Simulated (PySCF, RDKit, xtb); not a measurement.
# Which structure has the formula LiBC−?, part 2 of 2

Given the formula LiBC− (charge -1, odd number of electrons) and nothing else, which arrangement of the atoms is the most stable in the gas at 1000 K, and what are its properties?

xtb, the unnamed code and PySCF; isolated molecules. Earlier steps stand in the parts before.

## Step 10: c263 at MP2/def2-TZVPPD

Contents of calc.py:

```python
# [Li-]1[B]=[C]1
from pyscf import gto, scf, mp

molecule = gto.M(
    atom=[
    ('C', (0.712113, 0.578408, -0.815383)),
    ('B', (0.443158, -0.788879, -0.914637)),
    ('Li', (-0.995974, 0.511766, 0.039972)),
],
    basis='def2-tzvppd',
    spin=1,
    charge=-1,
    max_memory=3720,
    verbose=3,
)

myscf = scf.UHF(molecule)
myscf.conv_tol = 1e-09
myscf.max_cycle = 100
myscf.kernel()
if not myscf.converged:
    myscf = myscf.newton().run(myscf.mo_coeff, myscf.mo_occ)
for _ in range(3):
    mo, _, stable, _ = myscf.stability(return_status=True)
    if stable:
        break
    myscf.kernel(myscf.make_rdm1(mo, myscf.mo_occ))

pt = mp.MP2(myscf, frozen=2).run()
e_tot = pt.e_tot
print('E(%s) = %.9f' % ('MP2', e_tot))
```

Run with:

```bash
OMP_NUM_THREADS=2 python calc.py
```

Standard output:

```text
WARN: HOMO -0.154010123170444 >= LUMO -0.154010123170444

converged SCF energy = -69.8395204060365  <S^2> = 1.0592975  2S+1 = 2.2884908
<class 'pyscf.scf.uhf.UHF'> wavefunction is stable in the internal stability analysis
E(UMP2) = -70.1153307009972  E_corr = -0.275810294960708
E(SCS-UMP2) = -70.1158117182758  E_corr = -0.276291312239355
E(MP2) = -70.115330701
```

Run time: 5.1 s. Hardware: 2 threads of Arm Neoverse V2, shared host; peak memory 0.22 GiB.

The reference is strongly spin-contaminated for c263 (⟨S²⟩ 1.06), so the correlated energies there are unreliable.

## Step 11: Putting it together

Energies in kcal/mol from c263; G adds the thermal terms to the CCSD(T)/def2-SVPD energy. The columns left of the relaxed level are at the tight-binding geometries.

| label | SMILES | spin | GFN2-xTB | HF/STO-3G | r2SCAN-D4/def2-SVPD | PBE0-D4/def2-TZVPD | HF/def2-SVPD | MP2/def2-SVPD | CCSD(T)/def2-SVPD | G | share at equilibrium | T1 |
| --- | --- | --- | --- | --- | --- | --- | --- | --- | --- | --- | --- | --- |
| c263 | [Li]1[B][C]1 ‡ | doublet | 0.0 | 0.0 | 0.0 | 0.0 | 0.0 | 0.0 | 0.0 | 0.0 | 100.0 % | 0.110 |

‡ marks the bonded skeleton alone, with all bonds drawn single: no Lewis structure was assigned that passes a check against the bond lengths.

Lowest found: c263, `[Li]1[B][C]1` ‡, a doublet. Bond lengths: C1–B2 1.397 Å, C1–Li3 1.911 Å, B2–Li3 2.162 Å. Angles: C1–B2–Li3 60.5°, B2–C1–Li3 80.0°, C1–Li3–B2 39.5°.

```xyz
3

C     0.7121    0.5784   -0.8154
B     0.4432   -0.7889   -0.9146
Li   -0.9960    0.5118    0.0400
```

‡ marks the bonded skeleton alone, with all bonds drawn single: no Lewis structure was assigned that passes a check against the bond lengths.

## Step 12: Density, orbitals and dipole (PBE0/def2-TZVPD)

Contents of run.py:

```python
import pyscf.grad
from pyscf import gto, dft

molecule = gto.M(
    atom='C 0.712113 0.578408 -0.815383; B 0.443158 -0.788879 -0.914637; Li -0.995974 0.511766 0.039972',
    basis='def2-tzvpd',
    charge=-1,
    max_memory=3720,
    spin=1,
    verbose=3,
)

ks = dft.UKS(molecule, xc='pbe0')
ks = ks.density_fit(auxbasis='def2-universal-jkfit')
ks.conv_tol = 1e-09
ks.max_cycle = 100
ks.grids.level = 3
ks.kernel()
if not ks.converged:
    ks = ks.newton().run(ks.mo_coeff, ks.mo_occ)
for _ in range(3):
    mo, _, stable, _ = ks.stability(return_status=True)
    if stable:
        break
    ks.kernel(ks.make_rdm1(mo, ks.mo_occ))

energy = ks.e_tot
print('E = %.10f Eh' % energy)
grad = ks.Gradients().kernel()
ks.analyze()
```

Run with:

```bash
OMP_NUM_THREADS=2 python run.py
```

Standard output:

```text
WARN: HOMO -0.229469720389364 >= LUMO -0.229469720389364

converged SCF energy = -70.226969101525  <S^2> = 0.7761804  2S+1 = 2.0260113
<class 'pyscf.df.df_jk.DFUKS'> wavefunction is stable in the internal stability analysis
E = -70.2269691015 Eh
--------------- DFUKS gradients ---------------
         x                y                z
0 C    -0.0000508224    -0.0000863850     0.0000103782
1 B     0.0000143140     0.0000089271    -0.0000258871
2 Li     0.0000064130     0.0000137356    -0.0000007797
----------------------------------------------
**** MO energy ****
                             alpha | beta                alpha | beta
MO #1   energy= -9.98168457428831  | -9.97509745830746  occ= 1 | 1
MO #2   energy= -6.53905293490023  | -6.53173277663754  occ= 1 | 1
MO #3   energy= -1.80775279512665  | -1.80830396056555  occ= 1 | 1
MO #4   energy= -0.394527831175797 | -0.366046552952984 occ= 1 | 1
MO #5   energy= -0.0897038605929765 | -0.0451580755098178 occ= 1 | 1
MO #6   energy= -0.0227008243203934 | -0.00978053699685819 occ= 1 | 1
MO #7   energy= -0.00877402757930123 | 0.00534579652391797 occ= 1 | 1
MO #8   energy= -0.00171292883208391 | 0.0783841281224049 occ= 1 | 0
MO #9   energy= 0.080934627371505  | 0.106805698218841  occ= 0 | 0
MO #10  energy= 0.11644883072358   | 0.118446007777813  occ= 0 | 0
MO #11  energy= 0.121790373047318  | 0.122141279133705  occ= 0 | 0
MO #12  energy= 0.135124786910006  | 0.143221106829392  occ= 0 | 0
MO #13  energy= 0.168238026676116  | 0.183039476464916  occ= 0 | 0
MO #14  energy= 0.187261288570096  | 0.194312750008158  occ= 0 | 0
MO #15  energy= 0.205831225087252  | 0.212650588552598  occ= 0 | 0
MO #16  energy= 0.216989172767031  | 0.216943691478417  occ= 0 | 0
MO #17  energy= 0.23404799090075   | 0.246444529443543  occ= 0 | 0
MO #18  energy= 0.236154744094404  | 0.246948581231536  occ= 0 | 0
MO #19  energy= 0.267188886551501  | 0.275597270111419  occ= 0 | 0
MO #20  energy= 0.282735275451928  | 0.292946092226926  occ= 0 | 0
MO #21  energy= 0.299255349492414  | 0.304454709306249  occ= 0 | 0
MO #22  energy= 0.310503503456263  | 0.316613416898311  occ= 0 | 0
MO #23  energy= 0.321575658606379  | 0.32587198704548   occ= 0 | 0
MO #24  energy= 0.33463628376047   | 0.338324434961162  occ= 0 | 0
MO #25  energy= 0.338443448554588  | 0.347117341740297  occ= 0 | 0
MO #26  energy= 0.36437957725128   | 0.371520128066221  occ= 0 | 0
MO #27  energy= 0.365842323426756  | 0.374619824463397  occ= 0 | 0
[... 51 lines of this table left out ...]
MO #79  energy= 3.55756441582715   | 3.57555961598218   occ= 0 | 0
MO #80  energy= 3.56742589789446   | 3.58110851885111   occ= 0 | 0
MO #81  energy= 3.59080645444507   | 3.62428976259198   occ= 0 | 0
MO #82  energy= 3.90364386956198   | 3.93843245482886   occ= 0 | 0
MO #83  energy= 3.98364262955216   | 4.00395076990977   occ= 0 | 0
MO #84  energy= 3.9979460708883    | 4.0232593143768    occ= 0 | 0
MO #85  energy= 4.23794464984224   | 4.26649432771484   occ= 0 | 0
MO #86  energy= 6.10520492211044   | 6.10495963945228   occ= 0 | 0
MO #87  energy= 6.17299745366453   | 6.17252862371139   occ= 0 | 0
MO #88  energy= 6.33879483235682   | 6.33920772563553   occ= 0 | 0
MO #89  energy= 14.1691750012392   | 14.17995429189     occ= 0 | 0
MO #90  energy= 14.7951669601365   | 14.7949842557832   occ= 0 | 0
MO #91  energy= 22.3365377164737   | 22.3434343737507   occ= 0 | 0

To work with the spin densities directly, `use mulliken_meta_spin()` only printing them here.

 ** Mulliken spin pop alpha/beta on meta-lowdin orthogonal AOs **
 ** Mulliken Spin Density (per atom)  **
spin density of  0 C =      0.35751
spin density of  1 B =      0.57654
spin density of  2 Li =      0.06595
 ** Mulliken pop alpha/beta on meta-lowdin orthogonal AOs **
 ** Mulliken atomic charges   ( Nelec_alpha | Nelec_beta ) **
charge of  0C =     -0.69036  (     3.52393      3.16643 )
charge of  1B =     -0.72674  (     3.15164      2.57510 )
charge of  2Li =      0.41710  (     1.32443      1.25847 )

WARN: System has nonzero charge -1; the dipole moment is origin-dependent.
Location of origin: [0. 0. 0.]

Dipole moment(X, Y, Z, Debye): -4.85198,  1.13289,  5.31733
```

Run time: 17 s. Hardware: 2 threads of Arm Neoverse V2, shared host; peak memory 0.59 GiB.

## Step 13: Electronic excitations (TD-B3LYP/def2-SVPD)

Contents of calc.py:

```python
# [Li-]1[B]=[C]1
from pyscf import gto, dft, tdscf

mol = gto.M(
    atom=[
    ('C', (0.712113, 0.578408, -0.815383)),
    ('B', (0.443158, -0.788879, -0.914637)),
    ('Li', (-0.995974, 0.511766, 0.039972)),
],
    spin=1,
    verbose=3,
    basis='def2-svpd',
    max_memory=3720,
    charge=-1,
)

ks = dft.UKS(mol)
ks.xc = 'b3lyp'
ks = ks.density_fit(auxbasis='def2-universal-jkfit')
ks.grids.level = 2
ks.max_cycle = 100
ks.kernel()
if not ks.converged:
    ks = ks.newton().run(ks.mo_coeff, ks.mo_occ)

e_final = ks.e_tot
print('Final energy', e_final)

td = ks.TDA()
td.nstates = 5
td.kernel()
td.analyze()
roots = td.e * 27.211386
osc = td.oscillator_strength()
print('state   eV      nm      f')
for i, (w, f) in enumerate(zip(roots, osc), 1):
    print('%3d %9.4f %8.1f %9.5f' % (i, w, 1239.842 / w, f))
```

Run with:

```bash
OMP_NUM_THREADS=2 python calc.py
```

Standard output:

```text
WARN: HOMO -0.233078555345803 >= LUMO -0.233078555345803

converged SCF energy = -70.2752525828513  <S^2> = 0.76947914  2S+1 = 2.0193852
Final energy -70.27525258285125
Excitation energies (eV)
[0.49847078 0.95877664 1.12110953 1.20407232 1.36775952]

** Excitation energies and oscillator strengths **
state   eV      nm      f
  1    0.4985   2487.3   0.00795
  2    0.9588   1293.1   0.01211
  3    1.1211   1105.9   0.00093
  4    1.2041   1029.7   0.00740
  5    1.3678    906.5   0.00632
```

Run time: 12 s. Hardware: 2 threads of Arm Neoverse V2, shared host; peak memory 0.23 GiB.

The roots found:

| excited state | energy (eV) | strength |
| --- | --- | --- |
| 1 | 0.498 | 0.0080 |
| 2 | 0.959 | 0.0121 |
| 3 | 1.121 | 0.0009 |
| 4 | 1.204 | 0.0074 |
| 5 | 1.368 | 0.0063 |

## Step 14: One electron fewer at the same geometry (PBE0/def2-TZVPD)

Contents of start.xyz:

```xyz
3
CBLi
C      0.712113     0.578408    -0.815383
B      0.443158    -0.788879    -0.914637
Li    -0.995974     0.511766     0.039972
```

Contents of job.py:

```python
from pyscf import gto, dft

mol = gto.M(
    atom='start.xyz',
    verbose=3,
    basis='def2-tzvpd',
    charge=0,
    max_memory=3720,
)

mf = dft.RKS(mol)
mf.xc = 'pbe0'
mf = mf.density_fit(auxbasis='def2-universal-jkfit')
mf.max_cycle = 100
mf.grids.level = 3
mf.conv_tol = 1e-09
mf.kernel()
if not mf.converged:
    mf = mf.newton().run(mf.mo_coeff, mf.mo_occ)

etot = mf.e_tot
print('Final energy', etot)
```

Run with:

```bash
OMP_NUM_THREADS=2 python job.py
```

Standard output:

```text
converged SCF energy = -70.1541034478829
Final energy -70.15410344788292
```

It took 1.9 s on 2 threads of Arm Neoverse V2, shared host; peak memory 0.27 GiB.

## Step 15: Polarisability (PBE0/def2-SVPD)

Contents of run.py:

```python
import numpy
from pyscf import gto, dft
from pyscf.prop.polarizability import uks

molecule = gto.M(
    atom='''
C        0.712113       0.578408      -0.815383
B        0.443158      -0.788879      -0.914637
Li      -0.995974       0.511766       0.039972
''',
    charge=-1,
    spin=1,
    basis='def2-svpd',
    verbose=3,
    max_memory=3720,
)

myscf = dft.UKS(molecule)
myscf.xc = 'pbe0'
myscf = myscf.density_fit(auxbasis='def2-universal-jkfit')
myscf.grids.level = 3
myscf.max_cycle = 100
myscf.kernel()
if not myscf.converged:
    myscf = myscf.newton().run(myscf.mo_coeff, myscf.mo_occ)

etot = myscf.e_tot
print(f'total energy: {etot:.8f} hartree')
pol = uks.Polarizability(myscf)
alpha = pol.polarizability()
print('isotropic polarizability %.4f bohr^3' % (numpy.trace(alpha) / 3))
alpha_w = pol.polarizability_with_freq(freq=0.0773)
```

Run with:

```bash
OMP_NUM_THREADS=2 python run.py
```

Standard output:

```text
WARN: HOMO -0.228845300900268 >= LUMO -0.228845300900269

converged SCF energy = -70.1543409201918  <S^2> = 0.77608372  2S+1 = 2.0259158
total energy: -70.15434092 hartree
isotropic polarizability 157.3087 bohr^3
```

Wall time 11 s (2 threads of Arm Neoverse V2, shared host); peak memory 0.26 GiB.

## Step 16: The quartet at the same geometry (PBE0/def2-TZVPD)

Contents of input.py:

```python
from pyscf import gto, dft

system = gto.M(
    atom=[
    ('C', (0.712113, 0.578408, -0.815383)),
    ('B', (0.443158, -0.788879, -0.914637)),
    ('Li', (-0.995974, 0.511766, 0.039972)),
],
    spin=3,
    basis='def2-tzvpd',
    charge=-1,
    verbose=3,
    max_memory=3720,
)

mf = dft.UKS(system, xc='pbe0')
mf = mf.density_fit(auxbasis='def2-universal-jkfit')
mf.conv_tol = 1e-09
mf.grids.level = 3
mf.max_cycle = 100
mf.kernel()
if not mf.converged:
    mf = mf.newton().run(mf.mo_coeff, mf.mo_occ)
for _ in range(3):
    mo, _, stable, _ = mf.stability(return_status=True)
    if stable:
        break
    mf.kernel(mf.make_rdm1(mo, mf.mo_occ))

etot = mf.e_tot
print(f'total energy: {etot:.8f} hartree')
```

Run with:

```bash
OMP_NUM_THREADS=2 python input.py
```

Standard output:

```text
WARN: HOMO -0.0730064596467276 >= LUMO -0.284070259814553

WARN: HOMO 0.0387714133300854 >= LUMO 0.0222838909047979

WARN: HOMO 0.0344364242445643 >= LUMO 0.0200828984313844

WARN: HOMO 0.0339322794721788 >= LUMO 0.0187908121282364

WARN: HOMO 0.0334572657647918 >= LUMO 0.0178777661401292

WARN: HOMO 0.0333338490757384 >= LUMO 0.0172789912481152

WARN: HOMO 0.0332109013136339 >= LUMO 0.0170913745679741

WARN: HOMO 0.0332415625121669 >= LUMO 0.0171212840163694

WARN: HOMO 0.0332742227439162 >= LUMO 0.017164183162817

WARN: HOMO 0.0332871496882063 >= LUMO 0.0171845702767288

WARN: HOMO 0.0332912489828274 >= LUMO 0.0171852333511349

WARN: HOMO 0.0332900520610551 >= LUMO 0.0171822124482641

WARN: HOMO 0.0332909390557852 >= LUMO 0.0171816514343097

WARN: HOMO 0.0332892651725807 >= LUMO 0.017177740389815

WARN: HOMO 0.0332894236389301 >= LUMO 0.0171777625304607

converged SCF energy = -70.190209715777  <S^2> = 3.7599928  2S+1 = 4.0049933
<class 'pyscf.df.df_jk.DFUKS'> wavefunction is stable in the internal stability analysis
total energy: -70.19020972 hartree
```

Run time: 15 s. Hardware: 2 threads of Arm Neoverse V2, shared host; peak memory 0.32 GiB.

## Step 17: Stability of the SCF solution (PBE0/def2-SVP)

Contents of input.xyz:

```xyz
3

C      0.712113     0.578408    -0.815383
B      0.443158    -0.788879    -0.914637
Li    -0.995974     0.511766     0.039972
```

Contents of run.py:

```python
from pyscf import gto, dft

molecule = gto.M(
    atom='input.xyz',
    spin=1,
    basis='def2-svp',
    verbose=3,
    charge=-1,
    max_memory=3720,
)

ks = dft.UKS(molecule)
ks.xc = 'pbe0'
ks = ks.density_fit(auxbasis='def2-universal-jkfit')
ks.grids.level = 3
ks.max_cycle = 100
ks.kernel()
if not ks.converged:
    ks = ks.newton().run(ks.mo_coeff, ks.mo_occ)

e_final = ks.e_tot
print(f'total energy: {e_final:.8f} hartree')
mo_i, mo_e, stable_i, stable_e = ks.stability(internal=True, external=True, return_status=True)
print('stable: internal', stable_i, 'external', stable_e)
```

Run with:

```bash
OMP_NUM_THREADS=2 python run.py
```

Standard output:

```text
WARN: HOMO -0.228795851339569 >= LUMO -0.228795851339569

WARN: HOMO 0.171266554236288 >= LUMO 0.171656919566597

converged SCF energy = -70.143398556988  <S^2> = 0.7774658  2S+1 = 2.0272798
total energy: -70.14339856 hartree
<class 'pyscf.df.df_jk.DFUKS'> wavefunction is stable in the internal stability analysis
<class 'pyscf.df.df_jk.DFUKS'> wavefunction is stable in the real -> complex stability analysis
<class 'pyscf.df.df_jk.DFUKS'> wavefunction has an UHF/UKS -> GHF/GKS instability
stable: internal True external False
```

Wall time 6.3 s (2 threads of Arm Neoverse V2, shared host); peak memory 0.26 GiB.

The stability test raises a flag; for an open shell a flag towards a general spinor solution can be the free rotation of the spin.

## Step 18: Outcome

This closing draws on all 2 parts.

```
                                    quantity                                                                  value
                      lowest structure found                                                [Li]1[B][C]1 ‡, doublet
                                      funnel  8 starts, 2 minima at GFN2-xTB, 2 screening runs, 1 relaxed, 1 ranked
      lowest excitation (TD-B3LYP/def2-SVPD)                                                    0.50 eV (f = 0.008)
strongest of the states computed, same level                                                    0.96 eV (f = 0.012)
```

What this shows: The search ends on `[Li]1[B][C]1` ‡. Only this structure reached the final ranking, so no rival was compared at the last level. A large T1 diagnostic among the finalists warns that one reference determinant may not suffice. It concerns: the winner. In an anion, excitations above the detachment energy lie in the continuum and hang on the basis, so they needn't be bound states. The stability test raises a flag; for an open shell a flag towards a general spinor solution can be the free rotation of the spin. Lowest found is not proven lowest: the search is finite, and each finalist counts with one conformer.

‡ marks the bonded skeleton alone, with all bonds drawn single: no Lewis structure was assigned that passes a check against the bond lengths.
